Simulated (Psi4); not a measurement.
# wB97X-V/def2-TZVP run of BHCl2 (SMILES [H]B(Cl)Cl)

Aim: the energy change on altering one bond length of BHCl2 at wB97X-V/def2-TZVP, from 2 runs. The job is set up through a Python script.

Program for the calculation: Psi4 1.11.

1 further run of the same task is left out (set aside as unsound or not needed).

## 1. The structure to begin with

BHCl2 has 4 atoms, charge 0, and is taken as a singlet. As SMILES, `[H]B(Cl)Cl`. The shape is that of a GFN2-xTB optimisation.

Bond lengths: B1–Cl2 1.701 Å, B1–Cl3 1.702 Å, B1–H4 1.173 Å. Angles: Cl2–B1–Cl3 120.2°, Cl2–B1–H4 119.9°, Cl3–B1–H4 119.9°.

## 2. The energy at wB97X-V/def2-TZVP

Contents of job.py:

```python
import psi4

psi4.set_memory(1600000000)
psi4.set_num_threads(1)
psi4.set_output_file('output.dat', False)

geom = psi4.geometry("""
B     -0.12712188    -0.21231073     0.00219208
Cl     3.08665975    -0.27544648     0.02377275
Cl    -1.68854588     2.59897813    -0.03305131
H     -1.27099200    -2.11122092     0.00708647
units bohr
symmetry c1
no_reorient
no_com
""")

options = {'basis': 'def2-TZVP', 'reference': 'rks', 'puream': True, 'e_convergence': 1e-09, 'd_convergence': 1e-08, 'scf_type': 'pk', 'dft_radial_points': 99, 'dft_spherical_points': 590}
psi4.set_options(options)

result = psi4.energy('WB97X-V')
print('E =', round(result, 9))
```

The run is started by

```
python job.py
```

output.dat:

```text
[...]
  Running in c1 symmetry.
[...]
  Nuclear repulsion =  114.167853384474924
[...]
  Multiplicity = 1
[...]
  Nalpha       = 20
  Nbeta        = 20
[...]
    Number of basis functions: 111
[...]
   @RKS iter   1:  -945.79135841759296   -2.38078e-01   2.84122e-03 DIIS/ADIIS
[...]
   @RKS iter  10:  -945.81363442277541   -4.95675e-11   7.67631e-09 DIIS
[...]
    Orbital Energies [Eh]
    ---------------------
    Doubly Occupied:
       1A   -101.531946     2A   -101.531823     3A     -9.574688
       4A     -9.574549     5A     -7.326597     6A     -7.326462
       7A     -7.322963     8A     -7.322822     9A     -7.320498
      10A     -7.320361    11A     -6.940723    12A     -1.012568
      13A     -0.971121    14A     -0.646770    15A     -0.556942
      16A     -0.544686    17A     -0.501106    18A     -0.445051
      19A     -0.430554    20A     -0.428912
[...]
  @RKS Final Energy:  -945.81363442277541
   => Energetics <=
    Nuclear Repulsion Energy =            114.1678533844749239
    One-Electron Energy =               -1531.5590819733513399
    Two-Electron Energy =                 517.1888849708641374
    DFT Exchange-Correlation Energy =     -45.7767591330275323
    Empirical Dispersion Energy =           0.0000000000000000
    VV10 Nonlocal Energy =                  0.1654683282644076
    Total Energy =                       -945.8136344227754080
[...]
 Multipole Moments:
 ------------------------------------------------------------------------------------
     Multipole            Electronic (a.u.)      Nuclear  (a.u.)        Total (a.u.)
 ------------------------------------------------------------------------------------
 L = 1.  Multiply by 2.5417464519 to convert [e a0] to [Debye]
 Dipole X            :        -21.9480469           21.8613344           -0.0867125
 Dipole Y            :        -36.4746139           36.3272635           -0.1473505
 Dipole Z            :          0.1407801           -0.1396887            0.0010914
 Magnitude           :                                                    0.1709749
[...]
```

Standard output:

```text
E = -945.813634423
```

It took 25 s on 1 thread of AMD EPYC 9R45 (Zen 5), shared host; peak memory 0.76 GiB.

## 3. The distorted shape at the same level

Contents of bcl2h.py:

```python
import psi4

psi4.set_memory(1600000000)
psi4.set_num_threads(1)
psi4.set_output_file('bcl2h.out', False)

mol = psi4.geometry("""
0 1
B
Cl 1 1.701026
Cl 1 1.701832 2 120.1759
H 1 1.3491 2 119.93678 3 179.86485
symmetry c1
no_reorient
no_com
""")

psi4.set_options({
    'basis': 'def2-TZVP',
    'puream': True,
    'e_convergence': 1e-09,
    'd_convergence': 1e-08,
    'scf_type': 'pk',
    'dft_radial_points': 99,
    'dft_spherical_points': 590,
})

e = psi4.energy('wb97x-v')
print('E =', round(e, 9))
```

The run is started by

```
python bcl2h.py
```

bcl2h.out:

```text
[...]
  Running in c1 symmetry.
[...]
  Nuclear repulsion =  113.481791056746744
[...]
  Multiplicity = 1
[...]
  Nalpha       = 20
  Nbeta        = 20
[...]
    Number of basis functions: 111
[...]
   @RKS iter   1:  -945.78370077986619   -2.67888e-01   2.83033e-03 DIIS/ADIIS
[...]
   @RKS iter  10:  -945.80468128640996   -3.97904e-11   6.78022e-09 DIIS
[...]
    Orbital Energies [Eh]
    ---------------------
    Doubly Occupied:
       1A   -101.535171     2A   -101.535046     3A     -9.577794
       4A     -9.577653     5A     -7.329776     6A     -7.329640
       7A     -7.326018     8A     -7.325876     9A     -7.323602
      10A     -7.323463    11A     -6.957894    12A     -1.015200
      13A     -0.973882    14A     -0.639780    15A     -0.547475
      16A     -0.543102    17A     -0.503505    18A     -0.447362
      19A     -0.432792    20A     -0.420829
[...]
  @RKS Final Energy:  -945.80468128640996
   => Energetics <=
    Nuclear Repulsion Energy =            113.4817910567467436
    One-Electron Energy =               -1530.1228879746868188
    Two-Electron Energy =                 516.4112737905285258
    DFT Exchange-Correlation Energy =     -45.7402571933041031
    Empirical Dispersion Energy =           0.0000000000000000
    VV10 Nonlocal Energy =                  0.1653990343056602
    Total Energy =                       -945.8046812864099593
[...]
 Multipole Moments:
 ------------------------------------------------------------------------------------
     Multipole            Electronic (a.u.)      Nuclear  (a.u.)        Total (a.u.)
 ------------------------------------------------------------------------------------
 L = 1.  Multiply by 2.5417464519 to convert [e a0] to [Debye]
 Dipole X            :         -0.0030654            0.0026479           -0.0004175
 Dipole Y            :          1.2380950           -1.3098671           -0.0717722
 Dipole Z            :          0.7147860           -0.7541178           -0.0393318
 Magnitude           :                                                    0.0818438
[...]
```

The script printed:

```text
E = -945.804681286
```

It took 26 s on 1 thread of AMD EPYC 9R45 (Zen 5), shared host; peak memory 0.76 GiB.

## 4. What came out

Level: wB97X-V/def2-TZVP.

| quantity | value |
| --- | --- |
| first shape: total energy | -945.81363 Eh |
| first shape: dipole moment | 0.43 D |
| first shape: HOMO energy | -11.67 eV |
| first shape: LUMO energy | 0.67 eV |
| first shape: HOMO–LUMO gap | 12.34 eV |
| distorted shape: total energy | -945.80468 Eh |
| distorted shape: dipole moment | 0.21 D |
| distorted shape: HOMO energy | -11.45 eV |
| distorted shape: LUMO energy | 0.63 eV |
| distorted shape: HOMO–LUMO gap | 12.09 eV |
| energy change with the B1–H4 bond stretched from 1.173 to 1.349 Å | 0.244 eV |

With the B1–H4 bond stretched from 1.173 to 1.349 Å the energy rises by 0.24 eV (5.6 kcal/mol). The first shape isn't relaxed at this level, so the change isn't measured from a minimum.
